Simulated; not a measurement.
Job for the program: U-CCSD(T)/cc-pVTZ on CH2O (SMILES C=O), a point of a bond scan (R = 3.237 Å).

Input:
```yaml
crystal:
  periodic: [false, false, false]
  atoms:
    - {symbol: C, position_ang: [-0.51670530, 0.09829819, 0.00047900]}
    - {symbol: O, position_ang: [2.66317634, -0.50664356, -0.00246886]}
    - {symbol: H, position_ang: [-1.26944100, -0.71409007, 0.00072611]}
    - {symbol: H, position_ang: [-0.91855633, 1.13033542, 0.00130223]}
basis:
  gaussian:
    orbitals: cc-pVTZ
correlation: {method: ccsd_t, electrons: outside_noble_gas}
scf: {omitted_lower_state_checks: [cluster_reference]}
magnetization: {spin_polarized: true, initial_magnetization: 0}
```

The log:

```
WARN dft: RAYON_NUM_THREADS=2 ignored (pool sized by the plan → 2); use --threads N
Functional definition: HF
these checks for a lower state are left out or cut short: cluster_reference
integrals: 0.12 GiB planned
505 factors; integrals over basis functions are off by at most 8.1e-4 eV
mean field: 0.14 GiB planned
mean field evaluation 1: about -3055.9233 eV, gradient 5.4e1 eV
mean field evaluation 2: about -3055.9228 eV, gradient 5.4e1 eV
mean field evaluation 4: about -3081.3070 eV, gradient 2.3e1 eV
mean field evaluation 8: about -3090.6049 eV, gradient 1.8e0 eV
mean field evaluation 16: about -3091.0327 eV, gradient 2.6e0 eV
mean field evaluation 32: about -3093.6703 eV, gradient 3.5e-3 eV
mean field evaluation 64: about -3094.9422 eV, gradient 4.4e0 eV
mean field evaluation 96: about -3095.1290 eV, gradient 1.1e0 eV
mean field evaluation 128: about -3095.1180 eV, gradient 3.4e-1 eV
mean field evaluation 160: about -3095.1366 eV, gradient 1.4e-2 eV
mean field evaluation 192: about -3095.0665 eV, gradient 1.8e0 eV
mean field evaluation 224: about -3090.6842 eV, gradient 1.6e0 eV
mean field evaluation 256: about -3090.6281 eV, gradient 3.6e-1 eV
mean field -3095.13677855 eV, -113.7441786526 hartree, gradient 3.2e-6 eV, S^2 2.014825; 19 other end points of the search recorded, 0 dependent functions left out
2 core orbitals not correlated
reference -3095.13677855 eV, -113.7441786526 hartree; 6, 6 occupied and 80, 80 virtual orbitals, 505 factors
second order -7.12064566 eV of doubles, -0.00000000 eV of singles
coupled cluster: 0.35 GiB planned
cycle   1  -7.84043289 eV  change   -7.2e-1 eV  update   4.7e-2
cycle   2  -8.06398786 eV  change   -2.2e-1 eV  update   1.8e-2
cycle   3  -8.08052605 eV  change   -1.7e-2 eV  update   6.7e-3
cycle   4  -8.08040370 eV  change    1.2e-4 eV  update   2.5e-3
cycle   5  -8.08102576 eV  change   -6.2e-4 eV  update   1.2e-3
cycle   6  -8.08129906 eV  change   -2.7e-4 eV  update   5.2e-4
cycle   7  -8.08135605 eV  change   -5.7e-5 eV  update   3.8e-4
cycle   8  -8.08139467 eV  change   -3.9e-5 eV  update   2.8e-4
cycle   9  -8.08140090 eV  change   -6.2e-6 eV  update   2.0e-4
cycle  10  -8.08142725 eV  change   -2.6e-5 eV  update   1.3e-4
cycle  11  -8.08145008 eV  change   -2.3e-5 eV  update   8.1e-5
cycle  12  -8.08143949 eV  change    1.1e-5 eV  update   5.3e-5
cycle  13  -8.08143793 eV  change    1.6e-6 eV  update   4.0e-5
cycle  14  -8.08143105 eV  change    6.9e-6 eV  update   2.5e-5
cycle  15  -8.08142807 eV  change    3.0e-6 eV  update   1.4e-5
coupled cluster: 0.35 GiB planned
perturbative correction -0.17668480 eV, -0.0064930466 hartree
Total energy: -3103.39489142 eV, -114.0476587030 hartree
Checks for a lower state left out: cluster_reference
```

The run converged. Its determinant has ⟨S²⟩ = 2.01, a mixture of spin states.

Cost: roughly 5 core-seconds.
